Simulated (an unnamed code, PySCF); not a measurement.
Molecule: C7H14 (charge 0, singlet). 
Geometry from a B3LYP-D3(BJ)/def2-TZVP (unnamed code) optimisation:
```xyz
21

C     -1.3175    -0.3277     1.2637
C     -0.7115    -0.3392    -0.1447
C     -1.0386     0.9767    -0.8577
C     -1.3057    -1.5088    -0.9377
C      0.8248    -0.5393    -0.0775
C      1.5771     0.4965     0.6977
C      2.4564     1.3444     0.1790
H     -1.0608    -1.2385     1.8104
H     -0.9685     0.5265     1.8455
H     -2.4066    -0.2663     1.2102
H     -2.1194     1.1160    -0.9309
H     -0.6208     1.8311    -0.3241
H     -0.6296     0.9841    -1.8709
H     -2.3895    -1.4069    -1.0274
H     -1.0975    -2.4626    -0.4472
H     -0.8883    -1.5513    -1.9463
H      1.0127    -1.5227     0.3688
H      1.2140    -0.5766    -1.0990
H      1.3784     0.5416     1.7646
H      2.9746     2.0727     0.7897
H      2.6918     1.3376    -0.8797
```
Charge 0, spin multiplicity 1.


Quantity: enthalpy of formation at 298 K (from the atomisation energy, B3LYP-D3(BJ)/def2-TZVP harmonic zero-point and thermal terms from PySCF, and the atoms' enthalpies of formation in the G2/97 table; no spin-orbit terms, and no core term in the frozen-core levels), in kcal/mol. Valence correlation only, unless marked. Open shells are spin-unrestricted. Spin-orbit coupling is left out. No relativistic terms. The coupled-cluster limit lacks core correlation, which all-electron functionals hold. CBS marks a two-point X^-3 extrapolation of the correlation energy; Hartree-Fock from the larger set. [CCSD(T)-MP2]/basis is that difference in the basis named.

Measured: -19.5 kcal/mol (CRC Handbook, as tabulated in the package chemicals); it holds spin-orbit and relativistic effects, and any other conformers, which these rows lack, and core correlation, which the frozen-core levels lack. This is an older compilation, not checked against later work.

```
level                                                                 program  enthalpy of formation at 298 K (kcal/mol)  error against measurement
-------------------------------------------------------------  --------------  -----------------------------------------  -------------------------
PBE0/def2-TZVPD                                                       unnamed                                      -20.3                       -0.8
BHLYP-D3(BJ)/def2-TZVPD                                       unnamed + dftd3                                       25.0                       44.5
LC-wPBE-D3(BJ)/def2-TZVPD                                     unnamed + dftd3                                      -21.9                       -2.4
B2GP-PLYP-D3(BJ)/def2-TZVPD                                   unnamed + dftd3                                        6.3                       25.8
B2GP-PLYP-D4/def2-TZVPD                                       unnamed + dftd4                                        7.7                       27.2
MP2/aug-cc-pVTZ                                                       unnamed                                       -1.5                       18.0
MP2/cc-pVTZ                                                           unnamed                                        6.6                       26.1
SCS-MP2/cc-pVDZ                                                       unnamed                                      108.1                      127.6
CCSD/cc-pVTZ                                                          unnamed                                       51.2                       70.7
RI-MP2/CBS(aug-cc-pVTZ,aug-cc-pVQZ)+[CCSD(T)-MP2]/aug-cc-pVTZ         unnamed                                      -16.2                        3.3
```

Nearest to the measured value here: PBE0/def2-TZVPD; farthest: SCS-MP2/cc-pVDZ.
